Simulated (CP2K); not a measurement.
**P2H4 (diphosphine): PBE/TZV2P-MOLOPT-PBE-GTH (core potential)**

What is the vertical ionisation energy of P2H4 (diphosphine) at PBE/TZV2P-MOLOPT-PBE-GTH (core potential)? 

The calculation is run with CP2K 2026.2.

1 further run of the same task is left out (set aside as unsound or not needed).

### Step 1. Starting point

P2H4 has 6 atoms, charge 0, and is taken as a singlet. SMILES: `PP`. The shape is that of a PBE0-D4/def2-TZVP optimisation. This is one conformer, not always the lowest.

Bond lengths: P1–P2 2.227 Å, P1–H3 1.422 Å, P1–H4 1.422 Å, P2–H5 1.422 Å, P2–H6 1.422 Å. Angles: P1–P2–H5 93.6°, P1–P2–H6 93.6°, P2–P1–H3 93.6°, P2–P1–H4 93.6°, H5–P2–H6 92.0°, H3–P1–H4 92.0°.

### Step 2. A single-point energy at PBE/TZV2P-MOLOPT-PBE-GTH (core potential)

Contents of mol.inp:

```
&GLOBAL
 PROJECT mol
 RUN_TYPE ENERGY
 PRINT_LEVEL MEDIUM
&END

&FORCE_EVAL
 METHOD QUICKSTEP
 &DFT
  BASIS_SET_FILE_NAME BASIS_MOLOPT_UZH
  POTENTIAL_FILE_NAME POTENTIAL_UZH
  CHARGE 0
  MULTIPLICITY 1
  &QS
   METHOD GPW
   EPS_DEFAULT 1.0E-10
  &END
  &MGRID
   CUTOFF 400
   REL_CUTOFF 50
   NGRIDS 4
  &END
  &POISSON
   PERIODIC NONE
   POISSON_SOLVER MULTIPOLE
  &END
  &SCF
   SCF_GUESS ATOMIC
   EPS_SCF 1.0E-06
   MAX_SCF 100
   ADDED_MOS 5
   &DIAGONALIZATION
    ALGORITHM STANDARD
   &END
   &MIXING
    METHOD DIRECT_P_MIXING
    ALPHA 0.4
   &END
  &END
  &XC
   &XC_FUNCTIONAL PBE
   &END
  &END
  &PRINT
   &MOMENTS
    PERIODIC F
    REFERENCE COM
    MAX_MOMENT 1
   &END
   &MO ON
    ENERGIES T
    OCCUPATION_NUMBERS T
    NDIGITS 6
    &EACH
     QS_SCF 0
    &END
    ADD_LAST NUMERIC
   &END
   &HIRSHFELD OFF
   &END
  &END
 &END
 &SUBSYS
  &CELL
   ABC [angstrom] 8.1 10 9.2
   PERIODIC NONE
  &END
  &COORD
   P      0.365100    -1.048800    -0.082300
   P     -0.365200     1.049100     0.078100
   H     -0.497000    -1.521600     0.945000
   H     -0.572100    -1.392900    -1.094900
   H      0.502800     1.524600    -0.942900
   H      0.566400     1.389600     1.097000
  &END
  &TOPOLOGY
   &CENTER_COORDINATES
   &END
  &END
  &KIND P
   BASIS_SET TZV2P-MOLOPT-PBE-GTH-q5
   POTENTIAL GTH-PBE-q5
  &END
  &KIND H
   BASIS_SET TZV2P-MOLOPT-PBE-GTH-q1
   POTENTIAL GTH-PBE-q1
  &END
 &END
&END
```

Started as:

```sh
$ OMP_NUM_THREADS=1 cp2k.psmp -i mol.inp -o mol.out
```

What it wrote:

```text
CP2K| version string:                                       CP2K version 2026.2
 CP2K| Input file name                                                   mol.inp

 GLOBAL| Basis set file name                                    BASIS_MOLOPT_UZH
 GLOBAL| Potential file name                                       POTENTIAL_UZH
 GLOBAL| Coordinate file name                                      __STD_INPUT__
 GLOBAL| Method name                                                        CP2K
 GLOBAL| Project name                                                        mol
 GLOBAL| Run type                                                         ENERGY
 GLOBAL| FFT library                                                       FFTW3
 GLOBAL| Diagonalization library                                       ScaLAPACK
 GLOBAL| Global print level                                               MEDIUM
 GLOBAL| Total number of message passing processes                             1
 GLOBAL| Number of threads for this process                                    1
 GLOBAL| CPU model name                                                  UNKNOWN

 CELL| Volume [angstrom^3]:                                           745.200000
 CELL| Vector a [angstrom]:       8.100     0.000     0.000   |a| =     8.100000
 CELL| Vector b [angstrom]:       0.000    10.000     0.000   |b| =    10.000000
 CELL| Vector c [angstrom]:       0.000     0.000     9.200   |c| =     9.200000
 CELL| Angle (b,c), alpha [degree]:                                    90.000000
 CELL| Angle (a,c), beta  [degree]:                                    90.000000
 CELL| Angle (a,b), gamma [degree]:                                    90.000000
 CELL| Numerically orthorhombic:                                             YES
 CELL| Periodicity                                                          NONE

 GENERATE|  Preliminary Number of Bonds generated:                             0
 GENERATE|  Achieved consistency in connectivity generation.

 PW_GRID| Information for grid number                                          1
 PW_GRID| Cutoff [a.u.]                                                     31.8
 PW_GRID| spherical cutoff:                                                   NO
 PW_GRID|   Bounds   1              0      49                Points:          50
 PW_GRID|   Bounds   2              0      49                Points:          50
 PW_GRID|   Bounds   3              0      49                Points:          50
 PW_GRID| Volume element (a.u.^3)  0.4023E-01     Volume (a.u.^3)      5028.8589
 PW_GRID| Grid span                                                    HALFSPACE

 DFT| Spin restricted Kohn-Sham (RKS) calculation                            RKS
 DFT| Multiplicity                                                             1
 DFT| Number of spin states                                                    1
 DFT| Charge                                                                   0
 DFT| Self-interaction correction (SIC)                                       NO
 DFT| Cutoffs: density                                              1.000000E-10
 DFT|          gradient                                             1.000000E-10
 DFT|          tau                                                  1.000000E-10
 DFT|          cutoff_smoothing_range                               0.000000E+00
 DFT| XC density smoothing                                                  NONE
 DFT| XC derivatives                                                          PW

 FUNCTIONAL| PBE:

 QS| Method:                                                                 GPW
 QS| Density plane wave grid type                        NON-SPHERICAL FULLSPACE
 QS| Number of grid levels:                                                    4
 QS| Density cutoff [a.u.]:                                                200.0
 QS| Multi grid cutoff [a.u.]: 1) grid level                               200.0
 QS|                           2) grid level                                66.7
 QS|                           3) grid level                                22.2
 QS|                           4) grid level                                 7.4
 QS| Grid level progression factor:                                          3.0
 QS| Relative density cutoff [a.u.]:                                        25.0
 QS| Interaction thresholds: eps_pgf_orb:                                1.0E-05
 QS|                         eps_filter_matrix:                          0.0E+00
 QS|                         eps_core_charge:                            1.0E-12
 QS|                         eps_rho_gspace:                             1.0E-10
 QS|                         eps_rho_rspace:                             1.0E-10
 QS|                         eps_gvg_rspace:                             1.0E-05
 QS|                         eps_ppl:                                    1.0E-02
 QS|                         eps_ppnl:                                   1.0E-07

 ATOMIC KIND INFORMATION

  1. Atomic kind: P                                     Number of atoms:       2

     Orbital Basis Set                                   TZV2P-MOLOPT-PBE-GTH-q5

       Number of orbital shell sets:                                           1
       Number of orbital shells:                                               9
       Number of primitive Cartesian functions:                                4
       Number of Cartesian basis functions:                                   34
       Number of spherical basis functions:                                   29
       Norm type:                                                              2

       Atomic covalent radius [Angstrom]:                                  1.060

       Atomic van der Waals radius [Angstrom]:                             1.800

     GTH Potential information for                                    GTH-PBE-q5
       Gaussian exponent of the core charge distribution:               2.702572
       Electronic configuration (s p d ...):                       2   3   0   0

  2. Atomic kind: H                                     Number of atoms:       4

     Orbital Basis Set                                   TZV2P-MOLOPT-PBE-GTH-q1

       Number of orbital shell sets:                                           1
       Number of orbital shells:                                               6
       Number of primitive Cartesian functions:                                5
       Number of Cartesian basis functions:                                   15
       Number of spherical basis functions:                                   14
       Norm type:                                                              2

       Atomic covalent radius [Angstrom]:                                  0.320

       Atomic van der Waals radius [Angstrom]:                             1.090

     GTH Potential information for                                    GTH-PBE-q1
       Gaussian exponent of the core charge distribution:              12.426182
       Electronic configuration (s p d ...):                       1   0   0   0

 MOLECULE KIND INFORMATION

 All atoms are their own molecule, skipping detailed information

 TOTAL NUMBERS AND MAXIMUM NUMBERS

  Total number of            - Atomic kinds:                                   2
                             - Atoms:                                          6
                             - Shell sets:                                     6
                             - Shells:                                        42
                             - Primitive Cartesian functions:                 28
                             - Cartesian basis functions:                    128
                             - Spherical basis functions:                    114

  Maximum angular momentum of- Orbital basis functions:                        3
                             - Local part of the GTH pseudopotential:          2
                             - Non-local part of the GTH pseudopotential:      2

 MODULE QUICKSTEP: ATOMIC COORDINATES IN ANGSTROM

   Atom Kind Element         X             Y             Z       Z(eff)     Mass
      1    1 P    15      4.417950      3.949700      4.516650   5.0000  30.9738
      2    1 P    15      3.687650      6.047600      4.677050   5.0000  30.9738
      3    2 H     1      3.555850      3.476900      5.543950   1.0000   1.0079
      4    2 H     1      3.480750      3.605600      3.504050   1.0000   1.0079
      5    2 H     1      4.555650      6.523100      3.656050   1.0000   1.0079
      6    2 H     1      4.619250      6.388100      5.695950   1.0000   1.0079

 SCF PARAMETERS         Density guess:                                    ATOMIC
                        --------------------------------------------------------
                        max_scf:                                             100
                        max_scf_history:                                       0
                        max_diis:                                              4
                        --------------------------------------------------------
                        eps_scf:                                        1.00E-06
                        eps_scf_history:                                0.00E+00
                        eps_diis:                                       1.00E-01
                        eps_eigval:                                     1.00E-05
                        --------------------------------------------------------
                        level_shift [a.u.]:                             0.000000
                        added MOs                                         5    0
                        --------------------------------------------------------
                        Mixing method:                           DIRECT_P_MIXING
                        --------------------------------------------------------
                        No outer SCF

 PW_GRID| Information for grid number                                          2
 PW_GRID| Cutoff [a.u.]                                                    200.0
 PW_GRID| spherical cutoff:                                                   NO
 PW_GRID|   Bounds   1            -50      49                Points:         100
 PW_GRID|   Bounds   2            -62      62                Points:         125
 PW_GRID|   Bounds   3            -60      59                Points:         120
 PW_GRID| Volume element (a.u.^3)  0.3353E-02     Volume (a.u.^3)      5028.8589
 PW_GRID| Grid span                                                    FULLSPACE
 [... coarser grids ...]

 POISSON| Solver                                             MULTIPOLE (Bloechl)
 POISSON| Periodicity                                                       NONE

 Extrapolation method: initial_guess

 Atomic guess: The first density matrix is obtained in terms of atomic orbitals
               and electronic configurations assigned to each atomic kind

 [... atomic calculations of the guess ...]

 Re-scaling the density matrix to get the right number of electrons
                  # Electrons              Trace(P)               Scaling factor
                           14                14.000                        1.000

 Number of electrons:                                                         14
 Number of occupied orbitals:                                                  7
 Number of molecular orbitals:                                                12

 Number of orbital functions:                                                114
 Number of independent orbital functions:                                    114

 SCF WAVEFUNCTION OPTIMIZATION

  Step     Update method      Time    Convergence         Total energy    Change
  ------------------------------------------------------------------------------
  Decoupling Energy:                                               0.0001074255
     1 P_Mix/Diag. 0.40E+00    0.8     0.56291197       -15.2285129042 -1.52E+01
  Decoupling Energy:                                               0.0000675947
     2 P_Mix/Diag. 0.40E+00    0.8     0.32545987       -15.3495629477 -1.21E-01
  Decoupling Energy:                                               0.0000490180
     3 P_Mix/Diag. 0.40E+00    0.8     0.18966768       -15.4171174467 -6.76E-02
  Decoupling Energy:                                               0.0000388637
     4 P_Mix/Diag. 0.40E+00    0.8     0.11118854       -15.4565184992 -3.94E-02
  Decoupling Energy:                                               0.0000333564
     5 P_Mix/Diag. 0.40E+00    0.8     0.06549170       -15.4798885839 -2.34E-02
  Decoupling Energy:                                               0.0000303571
     6 DIIS/Diag.  0.16E-02    0.8     0.03815217       -15.4938426853 -1.40E-02
  Decoupling Energy:                                               0.0000266115
     7 DIIS/Diag.  0.92E-04    0.8     0.00068284       -15.5147136039 -2.09E-02
  Decoupling Energy:                                               0.0000266879
     8 DIIS/Diag.  0.26E-03    0.8     0.00049760       -15.5147134706  1.33E-07
  Decoupling Energy:                                               0.0000266334
     9 DIIS/Diag.  0.34E-05    0.8     0.00000838       -15.5147136226 -1.52E-07
  Decoupling Energy:                                               0.0000266323
    10 DIIS/Diag.  0.16E-05    0.8     0.00000250       -15.5147136227 -2.73E-11
  Decoupling Energy:                                               0.0000266330
    11 DIIS/Diag.  0.24E-06    0.8     0.00000025       -15.5147136227 -4.92E-12

  *** SCF run converged in    11 steps ***

  Electronic density on regular grids:        -14.0000000000        0.0000000000
  Core density on regular grids:               13.9999999983       -0.0000000017
  Total charge density on r-space grids:       -0.0000000017
  Total charge density g-space grids:          -0.0000000017

  Overlap energy of the core charge distribution:               0.00000011143199
  Self energy of the core charge distribution:                -38.41727023819772
  Core Hamiltonian energy:                                      9.01298667425293
  Hartree energy:                                              18.60346019237452
  Exchange-correlation energy:                                 -4.71389036253853

  Total energy:                                               -15.51471362267680

 MO| EIGENVALUES AND OCCUPATION NUMBERS
 MO|
 MO|  Index      Eigenvalue [a.u.]        Eigenvalue [eV]             Occupation
 MO|      1              -0.624471             -16.992728               2.000000
 MO|      2              -0.531909             -14.473968               2.000000
 MO|      3              -0.369912             -10.065828               2.000000
 MO|      4              -0.325088              -8.846106               2.000000
 MO|      5              -0.307289              -8.361753               2.000000
 MO|      6              -0.291031              -7.919359               2.000000
 MO|      7              -0.212733              -5.788768               2.000000
 MO|      8              -0.036416              -0.990918               0.000000
 MO|      9              -0.008476              -0.230645               0.000000
 MO|     10              -0.004512              -0.122783               0.000000
 MO|     11               0.008356               0.227389               0.000000
 MO|     12               0.057360               1.560832               0.000000
 MO| Sum:                                                              14.000000
 MO| E(Fermi):           -0.212733 a.u.         -5.788768 eV
 MO| Band gap:            0.176318 a.u.          4.797850 eV

 !-----------------------------------------------------------------------------!
                     Mulliken Population Analysis

 #  Atom  Element  Kind  Atomic population                           Net charge
       1     P        1          4.961796                              0.038204
       2     P        1          4.961778                              0.038222
       3     H        2          1.019128                             -0.019128
       4     H        2          1.019083                             -0.019083
       5     H        2          1.019134                             -0.019134
       6     H        2          1.019081                             -0.019081
 # Total charge                             14.000000                 -0.000000

 !-----------------------------------------------------------------------------!

 ELECTRIC/MAGNETIC MOMENTS
  Reference Point [Bohr]              7.65869073      9.44605355      8.68715132
  Charges
    Electronic=    -14.00000000    Core=    14.00000000    Total=    -0.00000000
  Dipoles are based on the traditional operator.
  Dipole moment [Debye]
    X=  0.1774335E-03 Y= -0.1379749E-03 Z=  0.3204466E-02  Total=      0.0032123

 ENERGY| Total FORCE_EVAL ( QS ) energy [hartree]            -15.514713622676796

 MEMORY| Estimated peak process memory [MiB]                                 663

 -------------------------------------------------------------------------------
 ----                             MULTIGRID INFO                            ----
 -------------------------------------------------------------------------------
 count for grid        1:           4801          cutoff [a.u.]          200.00
 count for grid        2:           5759          cutoff [a.u.]           66.67
 count for grid        3:           5605          cutoff [a.u.]           22.22
 count for grid        4:           1943          cutoff [a.u.]            7.41
 total gridlevel count  :          18108

 -------------------------------------------------------------------------------
 -                                                                             -
 -                                T I M I N G                                  -
 -                                                                             -
 -------------------------------------------------------------------------------
 SUBROUTINE                       CALLS  ASD         SELF TIME        TOTAL TIME
                                MAXIMUM       AVERAGE  MAXIMUM  AVERAGE  MAXIMUM
 CP2K                                 1  1.0    0.079    0.079    9.509    9.509
 qs_energies                          1  2.0    0.000    0.000    9.161    9.161
 scf_env_do_scf                       1  3.0    0.000    0.000    8.931    8.931
 scf_env_do_scf_inner_loop           11  4.0    0.001    0.001    8.931    8.931
 qs_ks_update_qs_env                 11  5.0    0.000    0.000    7.812    7.812
 rebuild_ks_matrix                   11  6.0    0.000    0.000    7.812    7.812
 qs_ks_build_kohn_sham_matrix        11  7.0    0.001    0.001    7.812    7.812
 qs_vxc_create                       11  8.0    0.000    0.000    6.260    6.260
 xc_vxc_pw_create                    11  9.0    0.073    0.073    6.260    6.260
 xc_rho_set_and_dset_create          11 10.0    0.053    0.053    4.325    4.325
 fft_wrap_pw1pw2                    193 10.3    0.003    0.003    4.280    4.280
 fft_wrap_pw1pw2_200                124 11.7    0.047    0.047    4.144    4.144
 xc_functional_eval                  11 11.0    0.000    0.000    3.269    3.269
 pbe_lda_eval                        11 12.0    3.269    3.269    3.269    3.269
 fft3d_s                            194 12.2    2.511    2.511    2.518    2.518
 -------------------------------------------------------------------------------

 -------------------------------------------------------------------------------
```

It took 9.9 s on 1 thread of Arm Neoverse V2, shared host; peak memory 0.65 GiB.

(Part 1 of 2 ends here.)
